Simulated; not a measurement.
**Molecular dynamics of CH7FSi**

The input (input.yaml):

```yaml
crystal:
  periodic: [false, false, false]
  atoms:
    - { symbol: Si, position_ang: [-0.250882, 0.091684, 0.02336] }
    - { symbol: C, position_ang: [-0.031324, 0.009819, 2.18534] }
    - { symbol: H, position_ang: [-0.700497, -0.019732, 3.070215] }
    - { symbol: H, position_ang: [0.571737, -0.907506, 2.222683] }
    - { symbol: H, position_ang: [0.608328, 0.894419, 2.306323] }
    - { symbol: H, position_ang: [1.254811, 0.068058, 0.016129] }
    - { symbol: H, position_ang: [-0.549578, 1.390127, -0.635345] }
    - { symbol: H, position_ang: [-0.59599, -1.165639, -0.689691] }
    - { symbol: F, position_ang: [-2.07368, 0.120221, 0.739272] }
    - { symbol: H, position_ang: [-1.222125, 0.070849, 1.584915] }
basis:
  gaussian: { orbitals: def2-SVP }
hamiltonian:
  xc: b3lyp
md:
  timestep: 0.5
  n_steps: 200
  ensemble: nve
  temperature: 100.0
  initial_velocities: maxwell_boltzmann
  seed: 11277
```

Command:

```bash
$ dft run input.yaml --threads 1 --pin off --max-ram 2048MiB --backend cpu --events-out ev --progress --plain --runs-dir out
```

It starts at the highest image of a converged band. Of that band: Neighbouring images differ by up to 1.6 eV, so the band resolves the path poorly. A vibrational analysis at the climbing image gives one clearly imaginary mode, 1087i cm⁻¹: a first-order saddle point.

Output, in part (one step line in 3, the closing report, with atoms numbered from 0):

```
md step     0: t =     0.00 fs  T =   100.0 K  F+E_penalty+E_count = -11739.23388466 eV  E_kin = 0.103408 eV  conserved = -11739.13047666 eV  (23 SCF iters)
md step     3: t =     1.50 fs  T =    80.6 K  F+E_penalty+E_count = -11739.21355512 eV  E_kin = 0.083377 eV  conserved = -11739.13017843 eV  (23 SCF iters)
md step     6: t =     3.00 fs  T =    55.9 K  F+E_penalty+E_count = -11739.18765506 eV  E_kin = 0.057756 eV  conserved = -11739.12989863 eV  (22 SCF iters)
md step     9: t =     4.50 fs  T =    58.4 K  F+E_penalty+E_count = -11739.19054425 eV  E_kin = 0.060434 eV  conserved = -11739.13011020 eV  (23 SCF iters)
md step    12: t =     6.00 fs  T =    66.2 K  F+E_penalty+E_count = -11739.19870732 eV  E_kin = 0.068422 eV  conserved = -11739.13028547 eV  (25 SCF iters)
md step    15: t =     7.50 fs  T =    61.9 K  F+E_penalty+E_count = -11739.19401637 eV  E_kin = 0.064043 eV  conserved = -11739.12997296 eV  (25 SCF iters)
md step    18: t =     9.00 fs  T =    78.3 K  F+E_penalty+E_count = -11739.21092560 eV  E_kin = 0.080959 eV  conserved = -11739.12996642 eV  (25 SCF iters)
md step    21: t =    10.50 fs  T =   115.9 K  F+E_penalty+E_count = -11739.25016858 eV  E_kin = 0.119849 eV  conserved = -11739.13031962 eV  (25 SCF iters)
md step    24: t =    12.00 fs  T =   138.9 K  F+E_penalty+E_count = -11739.27382387 eV  E_kin = 0.143612 eV  conserved = -11739.13021195 eV  (25 SCF iters)
md step    27: t =    13.50 fs  T =   159.1 K  F+E_penalty+E_count = -11739.29451899 eV  E_kin = 0.164526 eV  conserved = -11739.12999340 eV  (25 SCF iters)
md step    30: t =    15.00 fs  T =   205.1 K  F+E_penalty+E_count = -11739.34220101 eV  E_kin = 0.212131 eV  conserved = -11739.13006961 eV  (25 SCF iters)
md step    33: t =    16.50 fs  T =   271.2 K  F+E_penalty+E_count = -11739.41066249 eV  E_kin = 0.280436 eV  conserved = -11739.13022672 eV  (25 SCF iters)
md step    36: t =    18.00 fs  T =   343.0 K  F+E_penalty+E_count = -11739.48473642 eV  E_kin = 0.354725 eV  conserved = -11739.13001154 eV  (24 SCF iters)
md step    39: t =    19.50 fs  T =   444.1 K  F+E_penalty+E_count = -11739.58916529 eV  E_kin = 0.459264 eV  conserved = -11739.12990143 eV  (25 SCF iters)
md step    42: t =    21.00 fs  T =   585.5 K  F+E_penalty+E_count = -11739.73560974 eV  E_kin = 0.605446 eV  conserved = -11739.13016372 eV  (23 SCF iters)
md step    45: t =    22.50 fs  T =   740.6 K  F+E_penalty+E_count = -11739.89596970 eV  E_kin = 0.765799 eV  conserved = -11739.13017098 eV  (24 SCF iters)
md step    48: t =    24.00 fs  T =   904.5 K  F+E_penalty+E_count = -11740.06555516 eV  E_kin = 0.935336 eV  conserved = -11739.13021918 eV  (24 SCF iters)
md step    51: t =    25.50 fs  T =  1075.0 K  F+E_penalty+E_count = -11740.24193930 eV  E_kin = 1.111647 eV  conserved = -11739.13029205 eV  (24 SCF iters)
md step    54: t =    27.00 fs  T =  1249.6 K  F+E_penalty+E_count = -11740.42245457 eV  E_kin = 1.292214 eV  conserved = -11739.13024053 eV  (24 SCF iters)
md step    57: t =    28.50 fs  T =  1432.7 K  F+E_penalty+E_count = -11740.61196353 eV  E_kin = 1.481552 eV  conserved = -11739.13041146 eV  (23 SCF iters)
md step    60: t =    30.00 fs  T =  1607.8 K  F+E_penalty+E_count = -11740.79305745 eV  E_kin = 1.662556 eV  conserved = -11739.13050155 eV  (24 SCF iters)
md step    63: t =    31.50 fs  T =  1760.6 K  F+E_penalty+E_count = -11740.95120971 eV  E_kin = 1.820595 eV  conserved = -11739.13061428 eV  (24 SCF iters)
md step    66: t =    33.00 fs  T =  1880.1 K  F+E_penalty+E_count = -11741.07482348 eV  E_kin = 1.944212 eV  conserved = -11739.13061168 eV  (24 SCF iters)
md step    69: t =    34.50 fs  T =  1969.2 K  F+E_penalty+E_count = -11741.16682829 eV  E_kin = 2.036320 eV  conserved = -11739.13050832 eV  (23 SCF iters)
md step    72: t =    36.00 fs  T =  2045.4 K  F+E_penalty+E_count = -11741.24549655 eV  E_kin = 2.115150 eV  conserved = -11739.13034673 eV  (23 SCF iters)
md step    75: t =    37.50 fs  T =  2129.9 K  F+E_penalty+E_count = -11741.33286333 eV  E_kin = 2.202450 eV  conserved = -11739.13041286 eV  (24 SCF iters)
md step    78: t =    39.00 fs  T =  2218.7 K  F+E_penalty+E_count = -11741.42479217 eV  E_kin = 2.294342 eV  conserved = -11739.13045039 eV  (23 SCF iters)
md step    81: t =    40.50 fs  T =  2313.7 K  F+E_penalty+E_count = -11741.52271438 eV  E_kin = 2.392532 eV  conserved = -11739.13018259 eV  (23 SCF iters)
md step    84: t =    42.00 fs  T =  2441.3 K  F+E_penalty+E_count = -11741.65488278 eV  E_kin = 2.524510 eV  conserved = -11739.13037253 eV  (23 SCF iters)
md step    87: t =    43.50 fs  T =  2579.2 K  F+E_penalty+E_count = -11741.79786360 eV  E_kin = 2.667109 eV  conserved = -11739.13075432 eV  (23 SCF iters)
md step    90: t =    45.00 fs  T =  2676.7 K  F+E_penalty+E_count = -11741.89884471 eV  E_kin = 2.767968 eV  conserved = -11739.13087688 eV  (22 SCF iters)
md step    93: t =    46.50 fs  T =  2714.7 K  F+E_penalty+E_count = -11741.93788142 eV  E_kin = 2.807256 eV  conserved = -11739.13062581 eV  (23 SCF iters)
md step    96: t =    48.00 fs  T =  2718.1 K  F+E_penalty+E_count = -11741.94119780 eV  E_kin = 2.810725 eV  conserved = -11739.13047305 eV  (26 SCF iters)
md step    99: t =    49.50 fs  T =  2702.6 K  F+E_penalty+E_count = -11741.92521609 eV  E_kin = 2.794654 eV  conserved = -11739.13056256 eV  (24 SCF iters)
md step   102: t =    51.00 fs  T =  2661.9 K  F+E_penalty+E_count = -11741.88295082 eV  E_kin = 2.752598 eV  conserved = -11739.13035278 eV  (24 SCF iters)
md step   105: t =    52.50 fs  T =  2616.0 K  F+E_penalty+E_count = -11741.83540784 eV  E_kin = 2.705150 eV  conserved = -11739.13025774 eV  (23 SCF iters)
md step   108: t =    54.00 fs  T =  2575.6 K  F+E_penalty+E_count = -11741.79374217 eV  E_kin = 2.663395 eV  conserved = -11739.13034691 eV  (27 SCF iters)
md step   111: t =    55.50 fs  T =  2532.9 K  F+E_penalty+E_count = -11741.74942860 eV  E_kin = 2.619185 eV  conserved = -11739.13024347 eV  (27 SCF iters)
md step   114: t =    57.00 fs  T =  2502.2 K  F+E_penalty+E_count = -11741.71743340 eV  E_kin = 2.587449 eV  conserved = -11739.12998447 eV  (22 SCF iters)
md step   117: t =    58.50 fs  T =  2512.1 K  F+E_penalty+E_count = -11741.72786244 eV  E_kin = 2.597746 eV  conserved = -11739.13011648 eV  (27 SCF iters)
md step   120: t =    60.00 fs  T =  2546.5 K  F+E_penalty+E_count = -11741.76369293 eV  E_kin = 2.633277 eV  conserved = -11739.13041604 eV  (27 SCF iters)
md step   123: t =    61.50 fs  T =  2574.2 K  F+E_penalty+E_count = -11741.79212539 eV  E_kin = 2.661972 eV  conserved = -11739.13015381 eV  (27 SCF iters)
md step   126: t =    63.00 fs  T =  2620.9 K  F+E_penalty+E_count = -11741.84022334 eV  E_kin = 2.710174 eV  conserved = -11739.13004926 eV  (27 SCF iters)
md step   129: t =    64.50 fs  T =  2697.1 K  F+E_penalty+E_count = -11741.91940396 eV  E_kin = 2.789020 eV  conserved = -11739.13038362 eV  (24 SCF iters)
md step   132: t =    66.00 fs  T =  2764.9 K  F+E_penalty+E_count = -11741.98964104 eV  E_kin = 2.859120 eV  conserved = -11739.13052061 eV  (23 SCF iters)
md step   135: t =    67.50 fs  T =  2805.8 K  F+E_penalty+E_count = -11742.03176701 eV  E_kin = 2.901402 eV  conserved = -11739.13036514 eV  (23 SCF iters)
md step   138: t =    69.00 fs  T =  2834.6 K  F+E_penalty+E_count = -11742.06166753 eV  E_kin = 2.931220 eV  conserved = -11739.13044731 eV  (24 SCF iters)
md step   141: t =    70.50 fs  T =  2842.1 K  F+E_penalty+E_count = -11742.06972564 eV  E_kin = 2.938990 eV  conserved = -11739.13073589 eV  (24 SCF iters)
md step   144: t =    72.00 fs  T =  2800.9 K  F+E_penalty+E_count = -11742.02694505 eV  E_kin = 2.896361 eV  conserved = -11739.13058440 eV  (23 SCF iters)
md step   147: t =    73.50 fs  T =  2728.6 K  F+E_penalty+E_count = -11741.95193267 eV  E_kin = 2.821546 eV  conserved = -11739.13038716 eV  (22 SCF iters)
md step   150: t =    75.00 fs  T =  2649.6 K  F+E_penalty+E_count = -11741.87039734 eV  E_kin = 2.739940 eV  conserved = -11739.13045692 eV  (22 SCF iters)
md step   153: t =    76.50 fs  T =  2563.5 K  F+E_penalty+E_count = -11741.78114717 eV  E_kin = 2.650890 eV  conserved = -11739.13025756 eV  (22 SCF iters)
md step   156: t =    78.00 fs  T =  2499.7 K  F+E_penalty+E_count = -11741.71466959 eV  E_kin = 2.584902 eV  conserved = -11739.12976712 eV  (23 SCF iters)
md step   159: t =    79.50 fs  T =  2515.7 K  F+E_penalty+E_count = -11741.73121286 eV  E_kin = 2.601395 eV  conserved = -11739.12981763 eV  (23 SCF iters)
md step   162: t =    81.00 fs  T =  2604.4 K  F+E_penalty+E_count = -11741.82352652 eV  E_kin = 2.693126 eV  conserved = -11739.13040100 eV  (22 SCF iters)
md step   165: t =    82.50 fs  T =  2698.7 K  F+E_penalty+E_count = -11741.92122016 eV  E_kin = 2.790699 eV  conserved = -11739.13052143 eV  (22 SCF iters)
md step   168: t =    84.00 fs  T =  2779.0 K  F+E_penalty+E_count = -11742.00404434 eV  E_kin = 2.873691 eV  conserved = -11739.13035303 eV  (22 SCF iters)
md step   171: t =    85.50 fs  T =  2856.8 K  F+E_penalty+E_count = -11742.08483862 eV  E_kin = 2.954209 eV  conserved = -11739.13062986 eV  (22 SCF iters)
md step   174: t =    87.00 fs  T =  2898.6 K  F+E_penalty+E_count = -11742.12820791 eV  E_kin = 2.997353 eV  conserved = -11739.13085453 eV  (22 SCF iters)
md step   177: t =    88.50 fs  T =  2875.5 K  F+E_penalty+E_count = -11742.10405638 eV  E_kin = 2.973483 eV  conserved = -11739.13057322 eV  (22 SCF iters)
md step   180: t =    90.00 fs  T =  2814.8 K  F+E_penalty+E_count = -11742.04110427 eV  E_kin = 2.910703 eV  conserved = -11739.13040129 eV  (22 SCF iters)
md step   183: t =    91.50 fs  T =  2737.3 K  F+E_penalty+E_count = -11741.96111875 eV  E_kin = 2.830630 eV  conserved = -11739.13048914 eV  (22 SCF iters)
md step   186: t =    93.00 fs  T =  2639.5 K  F+E_penalty+E_count = -11741.85969454 eV  E_kin = 2.729409 eV  conserved = -11739.13028551 eV  (23 SCF iters)
md step   189: t =    94.50 fs  T =  2547.6 K  F+E_penalty+E_count = -11741.76443652 eV  E_kin = 2.634453 eV  conserved = -11739.12998353 eV  (23 SCF iters)
md step   192: t =    96.00 fs  T =  2495.8 K  F+E_penalty+E_count = -11741.71099461 eV  E_kin = 2.580847 eV  conserved = -11739.13014753 eV  (22 SCF iters)
md step   195: t =    97.50 fs  T =  2466.9 K  F+E_penalty+E_count = -11741.68132159 eV  E_kin = 2.550988 eV  conserved = -11739.13033377 eV  (23 SCF iters)
md step   198: t =    99.00 fs  T =  2442.5 K  F+E_penalty+E_count = -11741.65575188 eV  E_kin = 2.525737 eV  conserved = -11739.13001462 eV  (23 SCF iters)
md step   200: t =   100.00 fs  T =  2445.7 K  F+E_penalty+E_count = -11741.65890344 eV  E_kin = 2.529070 eV  conserved = -11739.12983308 eV  (24 SCF iters)
Total energy: -11741.65921512 eV, -431.4980173730 hartree
Atom 0 at    -0.841312     0.168549    -1.311669 Å, force    -0.105090    -0.153383     3.221942 eV/Å
Atom 1 at     0.856941    -0.203266     5.518409 Å, force     1.154414     0.733272    -0.099004 eV/Å
Atom 2 at     1.643506     0.405857     6.066027 Å, force    -0.805131    -0.396522    -0.587200 eV/Å
Atom 3 at     1.394553    -1.011849     4.974660 Å, force    -0.390550     0.333811     0.053955 eV/Å
Atom 4 at     0.253616     0.441336     4.838581 Å, force     0.451896    -0.300979     0.188376 eV/Å
Atom 5 at     0.533751     0.024787    -0.676658 Å, force    -0.488176     0.105857    -0.191783 eV/Å
Atom 6 at    -0.842282     1.458363    -2.029834 Å, force    -0.466588     0.140558    -0.020851 eV/Å
Atom 7 at    -0.908244    -0.986258    -2.249581 Å, force    -0.676346     0.014333     0.157133 eV/Å
Atom 8 at    -1.916582     0.174684     0.111806 Å, force     1.736207    -0.107063    -3.166282 eV/Å
Atom 9 at     0.197200    -0.630717     6.259243 Å, force    -0.410637    -0.369885     0.443714 eV/Å
Dipole moment:     0.139567    -0.004657    -0.375064 e Å
```

The run went to its last step. The conserved energy stayed within 0.08 meV per atom of its start (net change 0.064 meV per atom), so the integration is sound. The kinetic energy rose, since the run started high on the potential surface and went downhill. It ends in pieces (CH4 + FH3Si), so much of that is their flight and rotation, not heat. A run of 0.1 ps of so small a system gives no equilibrium averages. The orbitals stay closed-shell, which can raise the energy where a bond breaks towards radicals; this wasn't checked here.

Between its relaxed ends the band would form Si1–F9, C2–H10 and break Si1–C2, F9–H10. These pairs go: Si1–F9 1.96 → 1.78 Å, C2–H10 1.33 → 1.08 Å, Si1–C2 2.17 → 7.05 Å, F9–H10 1.20 → 6.55 Å. In the last frame they stand as after the step (other bonds may differ from the relaxed reactants and products). It ends as CH4 + FH3Si. Pairs count as bonded within 1.25 times the sum of covalent radii (0.12 Å more for H–H).

Last frame:

```xyz
10
Properties=species:S:1:pos:R:3
Si -0.841 0.169 -1.312
C 0.857 -0.203 5.518
H 1.643 0.406 6.066
H 1.395 -1.012 4.975
H 0.254 0.441 4.839
H 0.534 0.025 -0.677
H -0.842 1.458 -2.030
H -0.908 -0.986 -2.250
F -1.917 0.175 0.112
H 0.197 -0.631 6.259
```

Time of the run: 8.2 min on 1 thread of Arm Neoverse V1, on a shared host, peak memory 0.17 GiB.
